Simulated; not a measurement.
Program: an electronic-structure code.

Input:

```yaml
crystal:
  periodic: [false, false, false]
  atoms:
    - { symbol: C, position_ang: [0.043202, -1.753072, -0.983014] }
    - { symbol: C, position_ang: [0.300826, -0.269629, -0.766225] }
    - { symbol: O, position_ang: [1.700419, -0.019891, -0.4985] }
    - { symbol: C, position_ang: [-0.523599, 0.302065, 0.390753] }
    - { symbol: C, position_ang: [-0.420041, 1.813671, 0.490607] }
    - { symbol: O, position_ang: [0.056058, -0.335104, 1.568991] }
    - { symbol: H, position_ang: [-0.991003, -1.932981, -1.299794] }
    - { symbol: H, position_ang: [0.716335, -2.13635, -1.754243] }
    - { symbol: H, position_ang: [0.218402, -2.302697, -0.052943] }
    - { symbol: H, position_ang: [0.075528, 0.294854, -1.676658] }
    - { symbol: H, position_ang: [1.857182, -0.307346, 0.42517] }
    - { symbol: H, position_ang: [-1.572871, -0.010487, 0.283535] }
    - { symbol: H, position_ang: [-0.893742, 2.291702, -0.373577] }
    - { symbol: H, position_ang: [0.634248, 2.102906, 0.511881] }
    - { symbol: H, position_ang: [-0.916941, 2.190383, 1.392911] }
    - { symbol: H, position_ang: [-0.3068, 0.049275, 2.385307] }
basis:
  gaussian: { orbitals: "6-31G" }
hamiltonian:
  xc: pbe0
  dispersion: d4
md:
  timestep: 0.5
  n_steps: 25
  ensemble: nve
  temperature: 300.0
  initial_velocities: maxwell_boltzmann
  seed: 429658
  temperature_schedule: [{ n_steps: 10, end_temperature: 100.0 }]
```

Command:

```bash
$ dft run input.yaml --threads 1 --pin off --max-ram 2048MiB --backend cpu --events-out ev --progress --plain --runs-dir out
```

**Question.** What happens when this is run?

**Answer.** The input was rejected before any iteration.

```
Error: invalid value for `md.temperature_schedule`: only applies to ensemble: nvt_langevin, nvt_nose_hoover or npt_langevin, whose set-point it moves — drop it or switch ensemble
```

The PBE0-D4/6-31G dynamics run behind this (16 atoms in its input) lasted 0.02 s of wall time on one thread of Arm Neoverse V2. The host was shared, and the program was a development build.
